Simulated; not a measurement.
# OH− (hydroxide) at 6 levels

Wanted: a comparison of 6 runs (UHF/3-21G, BLYP/3-21G, HSE06/3-21G, UB3LYP/3-21G, UMP2/cc-pVDZ, UCCSD(T)/cc-pVDZ) of OH− (hydroxide). 

The results are computed with an electronic-structure code.

2 further runs of the same task are left out: 2 that didn't finish.

## Step 1: The molecule

The species is OH− (2 atoms), meant as a singlet with charge -1. As SMILES, `[OH-]`. The H2–O1 distance was set to 1.204 Å, away from the relaxed value.

Bond lengths: O1–H2 1.204 Å.

## Step 2: The energy at UHF/3-21G (run 1)

Contents of in.yaml:

```yaml
crystal:
  periodic: [false, false, false]
  atoms:
    - symbol: O
      position_ang: [0.617669, -0.197690, 0.318734]
    - symbol: H
      position_ang: [-0.411800, 0.131800, -0.212500]
basis:
  gaussian: {orbitals: 3-21G.json}
total_charge: -1
magnetization: {spin_polarized: true, initial_magnetization: 0}
hamiltonian: {xc: hf}
accuracy: high
```

The basis set 3-21G is read from a file made from the Basis Set Exchange's data (not shown).

Launch:

```
$ dft run in.yaml --threads 1 --pin off --max-ram 2610MiB --events-out events.jsonl --progress --plain --runs-dir runs
```

The log of the run:

```text
Warning: RAYON_NUM_THREADS=1 ignored (pool sized by the plan → 1); use --threads N
Functional definition: HF
  name "HF"
  exchange = exact_x
  correlation = 0
150 factors; integrals over basis functions are off by at most 5.5e-9 eV
mean field evaluation 1: about -2036.2624 eV, gradient 9.3e0 eV
mean field evaluation 2: about -2036.2618 eV, gradient 9.3e0 eV
mean field evaluation 4: about -2036.9599 eV, gradient 9.9e-1 eV
mean field evaluation 8: about -2036.9641 eV, gradient 8.7e-4 eV
mean field evaluation 16: about -2036.5219 eV, gradient 2.8e0 eV
mean field evaluation 32: about -2036.9615 eV, gradient 2.6e-1 eV
mean field -2036.96409068 eV, -74.8570496286 hartree, gradient 6.2e-8 eV, S^2 0.000000; 0 other end points of the search recorded, 0 dependent functions left out
reference -2036.96409068 eV, -74.8570496286 hartree; 5, 5 occupied and 6, 6 virtual orbitals, 150 factors
Total energy: -2036.96409068 eV, -74.8570496286 hartree
```

Wall time 0.04 s (1 thread of Arm Neoverse V2, shared host).

## Step 3: The energy at BLYP/3-21G (run 2)

Contents of run.yaml:

```yaml
crystal:
  periodic: [false, false, false]
  atoms:
    - symbol: O
      position_ang: [0.617669, -0.197690, 0.318734]
    - symbol: H
      position_ang: [-0.411800, 0.131800, -0.212500]
basis:
  gaussian: {orbitals: 3-21G.json}
total_charge: -1
hamiltonian: {xc: {name: BLYP}}
accuracy: high
```

The basis set 3-21G is read from a file made from the Basis Set Exchange's data (not shown).

Launch:

```
$ dft run run.yaml --threads 1 --pin off --max-ram 2610MiB --events-out events.jsonl --progress --plain --runs-dir runs
```

The log of the run:

```text
Warning: RAYON_NUM_THREADS=1 ignored (pool sized by the plan → 1); use --threads N
Functional definition: BLYP
  name "BLYP"
  parameter beta = 0.0042
  parameter a = 0.04918
  parameter b = 0.132
  parameter c = 0.2533
  parameter d = 0.349
  exchange = b88_x(beta = beta)
  correlation = lyp_c(a = a, b = b, c = c, d = d)
150 factors; integrals over basis functions are off by at most 5.5e-9 eV
mean field evaluation 1: about -2045.3979 eV, gradient 2.7e1 eV
mean field evaluation 2: about -2042.0311 eV, gradient 5.2e1 eV
mean field evaluation 4: about -2046.7137 eV, gradient 7.7e-1 eV
mean field evaluation 8: about -2046.7133 eV, gradient 2.3e-3 eV
mean field evaluation 16: about -2046.7133 eV, gradient 6.8e-8 eV
mean field -2046.71334721 eV, -75.2153281977 hartree, gradient 6.8e-8 eV, S^2 0.000000; 0 other end points of the search recorded, 0 dependent functions left out
reference -2046.71336620 eV, -75.2153288958 hartree; 5, 5 occupied and 6, 6 virtual orbitals, 150 factors
Total energy: -2046.71336620 eV, -75.2153288958 hartree
```

It took 0.2 s on 1 thread of Arm Neoverse V2, shared host.

Runs 3 to 5 aren't shown in full; the table further down has their settings and results.

## Step 4: A single-point energy at UCCSD(T)/cc-pVDZ (run 6)

Contents of input.yaml:

```yaml
crystal:
  periodic: [false, false, false]
  atoms:
    - {symbol: O, position_ang: [0.617669, -0.197690, 0.318734]}
    - {symbol: H, position_ang: [-0.411800, 0.131800, -0.212500]}
basis:
  gaussian: {orbitals: cc-pVDZ}
accuracy: high
total_charge: -1
scf: {omitted_lower_state_checks: [cluster_reference, increment]}
correlation: {method: ccsd_t, frozen_orbitals: {H: 0, O: 1}}
magnetization: {spin_polarized: true, initial_magnetization: 0}
```

Launch:

```
$ dft run input.yaml --threads 1 --pin off --max-ram 2610MiB --events-out events.jsonl --progress --plain --runs-dir runs
```

The log of the run, cut to the lines that bear on the results:

```text
Warning: RAYON_NUM_THREADS=1 ignored (pool sized by the plan → 1); use --threads N
Functional definition: HF
  name "HF"
[...]
304 factors; integrals over basis functions are off by at most 2.0e-9 eV
[...]
mean field -2049.07518410 eV, -75.3021241025 hartree, gradient 1.0e-8 eV, S^2 0.000000; 7 other end points of the search recorded, 0 dependent functions left out
1 core orbitals not correlated: weight in the atoms' cores, before any rotation towards them, 1.000 or more for the frozen orbitals, at most 0.000 for the correlated occupied ones
reference -2049.07518410 eV, -75.3021241025 hartree; 4, 4 occupied and 14, 14 virtual orbitals, 304 factors
second order -5.41319630 eV of doubles, -0.00000000 eV of singles
cycle   1  -5.51578935 eV  change   -1.0e-1 eV  update   4.6e-2
[...]
cycle  19  -5.69162137 eV  change  -1.6e-10 eV  update  2.1e-10
perturbative correction -0.09130676 eV, -0.0033554614 hartree
Total energy: -2054.85811223 eV, -75.5146427914 hartree
Checks for a lower state left out: cluster_reference, increment
```

Run time: 0.3 s. Hardware: 1 thread of Arm Neoverse V2, shared host.

## Step 5: All runs side by side

```tsv
run	level	frozen core orbitals	energy (Eh)	wall time
1	UHF/3-21G	–	-74.857050	0.04 s
2	BLYP/3-21G	–	-75.215329	0.2 s
3	HSE06/3-21G	–	-75.153814	0.28 s
4	UB3LYP/3-21G	–	-75.239362	0.34 s
5	UMP2/cc-pVDZ	1	-75.501055	0.1 s
6	UCCSD(T)/cc-pVDZ	1	-75.514643	0.3 s
```

## Step 6: Summary of results

| quantity | value |
| --- | --- |
| run 6: total energy | -75.51464 Eh |
| run 6: correlation energy (1 core orbital frozen) | -212.5 mEh |
| run 6: (T) correction | -3.36 mEh |
| run 6: T1 diagnostic | 0.010 |

**Reading.** Totals of different functionals can't be ranked against each other. All runs together took 1.3 s, the longest 0.34 s.
